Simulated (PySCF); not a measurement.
# Partners of carbon dioxide

Gas-phase complexes of carbon dioxide, each in one structure from a short search with a few starts, optimised by PBE0-D3(BJ)/def2-SVPD or PBE0-D3(BJ)/def2-TZVPD; other ways of binding may lie lower. Energies in kcal/mol, wB97M-D3(BJ)/def2-TZVPD, counterpoise-corrected (PySCF): interaction is complex less parts frozen as they stand in it, binding adds what it costs to deform them. Contacts are written partner···carbon dioxide; electrostatic, Pauli and orbital are terms of the uncorrected same energy, whose rest is dispersion or correlation.

2 other partners are left out, for which the search missed the form known or expected to bind best.

Frequency runs check only 2 of the 5 structures; these show no clear imaginary mode. 2 further partners within 0.25 kcal/mol of a listed one are not ranked.

Order these partners of carbon dioxide by binding energy, strongest first: bromide, methylamine, dinitrogen, ethylene, phosphine.

bromide (-5.8), methylamine (-3.5), ethylene (-1.7), phosphine (-1.4), dinitrogen (-0.8).
```csv
partner,contact,distance (Å),binding,interaction,electrostatic,Pauli,orbital
bromide,Br···C,3.13,-5.8,-7.2,-12.3,10.3,-4.3
methylamine,N···C,2.81,-3.5,-3.8,-7.4,6.7,-1.8
ethylene,C···C,3.39,-1.7,-1.8,-2.0,1.7,-0.5
phosphine,P···C,3.53,-1.4,-1.4,-2.2,1.9,-0.5
dinitrogen,N···C,3.19,-0.8,-0.9,-0.8,0.7,-0.2
```

Time and hardware: 9 timed runs behind this (inputs of 4 to 10 atoms) needed 28 s to 11 min of wall time each (median 53 s), on one thread of Arm Neoverse N1 or Arm Neoverse V2. The hosts were shared, so the times are rough.
